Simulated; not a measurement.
A first try at a ladder of basis sets of AlH4NS, SMILES [NH2][AlH][SH], using the program's Python interface.

Script `basis_alh4ns.py`:
```python
'''How the energy of AlH4NS converges with the basis.'''

import dft as az

LEVEL = 'mp2'

geometry_ang = [
    ('N', (-1.1284, 0.2217, -0.912)),
    ('Al', (0.3742, 0.4803, 0.1643)),
    ('S', (2.1067, -0.9196, -0.0995)),
    ('H', (-1.4993, -0.6625, -0.7033)),
    ('H', (-1.8703, 0.9692, -0.6199)),
    ('H', (0.4313, 1.6617, 1.2571)),
    ('H', (1.6471, -1.8188, 0.8676)),
]
system = az.Crystal.molecule()
for symbol, xyz in geometry_ang:
    system = system.atom(symbol, xyz)

base = system.correlation(LEVEL)

energies = {}
for basis in ['cc-pVDZ', 'cc-pVTZ']:
    report = base.basis(gaussian=basis).run(threads=1).report
    size = report['n_frozen'] + report['n_occupied'][0] + report['n_virtual'][0]
    energies[basis] = (report['reference_energy_ev'] / 27.211386246, report['free_energy_ev'] / 27.211386246)
    print(f'{basis:14s} {size:4d} orbitals  reference {energies[basis][0]:14.6f} Ha  total {energies[basis][1]:14.6f} Ha')

# two-point extrapolation: the basis-set error of the correlation energy falls as X^-3
small, large = (energies[b][1] - energies[b][0] for b in ('cc-pVDZ', 'cc-pVTZ'))
limit = (3 ** 3 * large - 2 ** 3 * small) / (3 ** 3 - 2 ** 3)
print(f'correlation energy: {small:.6f} and {large:.6f} Ha, extrapolated {limit:.6f} Ha')
print(f'share caught by the larger set: {100 * large / limit:.1f} %')
```

```console
$ python basis_alh4ns.py
Traceback (most recent call last):
  File "basis_alh4ns.py", line 20, in <module>
    base = system.correlation(LEVEL)
           ^^^^^^^^^^^^^^^^^^
AttributeError: 'Crystal' object has no attribute 'correlation'. Did you mean: 'calculation'?
$ echo $?
1
```

Why does it end like this?

The fault: settings are called on the crystal, without .calculation(). The change:

```diff
--- before
+++ after
@@ -19,3 +19,3 @@
 
-base = system.correlation(LEVEL)
+base = system.calculation().correlation(LEVEL)
```

With that change:

```console
$ python basis_alh4ns.py
cc-pVDZ          70 orbitals  reference    -696.281377 Ha  total    -696.657717 Ha
cc-pVTZ         154 orbitals  reference    -696.332837 Ha  total    -696.811806 Ha
correlation energy: -0.376340 and -0.478969 Ha, extrapolated -0.522181 Ha
share caught by the larger set: 91.7 %
```

Reading the output:
- The drop along the ladder measures the basis error, and is no property of the molecule.
- The geometry is a force-field or estimated start, not a minimum of this method, and the last set is no limit. Much of the fall in a total is atomic energy, which cancels in bond and reaction energies.
- Inner cores stay frozen, so this is valence correlation.
- For Al to Cl the sets with a tight d function, cc-pV(X+d)Z, are usual.
- An extrapolation from small basis sets is rough.
- It ran for 2.7 s on 1 thread of Arm Neoverse V2 (shared host), peak memory 0.3 GiB.
